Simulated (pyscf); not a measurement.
H₃C–Al (SMILES [CH3][Al]) [singlet] + HO–SiH₃ (SMILES O[SiH3]) → Al–O–SiH₃ (SMILES [Al][O][SiH3]) [singlet] + CH₄ (SMILES C), a four-centre exchange (singlet surface; Al–C, H–O broken, Al–O, C–H formed). Structures and frequencies: ωB97X-D3(BJ)/def2-SVP in PySCF. MP2 and CC: frozen core, UHF for open shells. ΔMP2 is the change of the MP2 total energy from the triple- to the quadruple-zeta basis. Energies in eV from the separated reactants.

Small-basis levels: PySCF, no dispersion term, spherical d functions. AM1 to PM7: differences of heats of formation from MOPAC, which are fitted to 298 K values and so differ in kind from electronic energies by zero-point and thermal terms. GFN2-xTB: tblite. Cost: rough CPU time at the saddle relative to B3LYP/6-31G*, from one job on a shared machine.

```
level                             barrier  reaction energy        cost
--------------------------------  -------  ---------------  ----------
MP2/6-31G*                          -0.06            -2.68         0.1
BP86/6-31G*                         -0.29            -2.49           1
B3LYP/6-311+G**                      0.02            -2.38           2
B3LYP/def2-SVP                      -0.18            -2.46           1
GFN2-xTB                              ___            -3.13           –
AM1                                   ___            -1.91           –
PM6                                 -0.04            -2.66           –
CCSD(T)/def2-TZVPP + ΔMP2(QZVPP)      ___            -2.34           –
```

Q: Complete the blanks.

A: 
- GFN2-xTB, barrier: -0.39
- AM1, barrier: 0.82
- CCSD(T)/def2-TZVPP + ΔMP2(QZVPP), barrier: 0.02

Against the last row the barrier runs from -0.41 (GFN2-xTB) to +0.79 eV (AM1); B3LYP/6-311+G** happens to lie closest here (0.00 eV apart). At MP2/6-31G*, BP86/6-31G*, B3LYP/def2-SVP, GFN2-xTB, PM6 this geometry lies under the separated reactants. That alone doesn't rule out a barrier, since an adduct comes before the saddle. Every barrier entry is a single point on the ωB97X-D3(BJ)/def2-SVP saddle. CCSD(T)/def2-TZVPP + ΔMP2(QZVPP) has limits of its own. On the reactant side the descent ends in an adduct with a Al–O contact, 0.38 eV under the separated species and 0.33 eV under the saddle at ωB97X-D3(BJ)/def2-TZVP. What is counted as formed (Al–O) is already present as a longer contact in the reactant adduct; forming that adduct is a step of its own. One saddle was located; it need not be the lowest between these sides. The CCSD(T) − MP2 part came from the unnamed code, without density fitting, on the same reference.
